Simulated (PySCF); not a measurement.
# Thiirane (C2H4S): spin-spin couplings and electronic excitations at several levels of theory

Programs: PySCF 2.14.0, with density-fitted response routines of our own. Each step states its level of theory. These are calculated values for one molecule in the gas phase, unless marked as measured. Atoms count from 0, in the outputs and in this text.

### Step 1. Starting geometry

7 atoms, charge 0, multiplicity 1; geometry from: MMFF94s.

Bonds of the start (Å): C0–C1 1.50, C1–S2 1.73, S2–C0 1.73, C0–H3 1.08, C0–H4 1.08, C1–H5 1.08, C1–H6 1.08.

### Step 2. Optimising the geometry at PBE0-D3(BJ)/def2-SVP

Job settings and geometry (Å):

```
{"job": {"xc": "PBE0", "basis": "def2-SVP", "d3": "d3bj", "grid": 1, "kind": "geom"}, "charge": 0, "multiplicity": 1}
C      0.748149    -0.059587    -0.028912
C     -0.747618    -0.035995    -0.062346
S     -0.005999     1.076658     1.027937
H      1.239619    -0.894914     0.453491
H      1.288965     0.364544    -0.865366
H     -1.236890     0.404377    -0.921829
H     -1.286228    -0.855081     0.397025
```

Run with:

```console
$ OMP_NUM_THREADS=1 python probes_run.py task.json out
```

One launch serves the whole session: the jobs run in the order shown.

**Question.** How long does this first job take on 1 thread of Arm Neoverse V2, shared host, and how much memory does it need?

About 4.8 s, with a peak of 0.29 GiB.
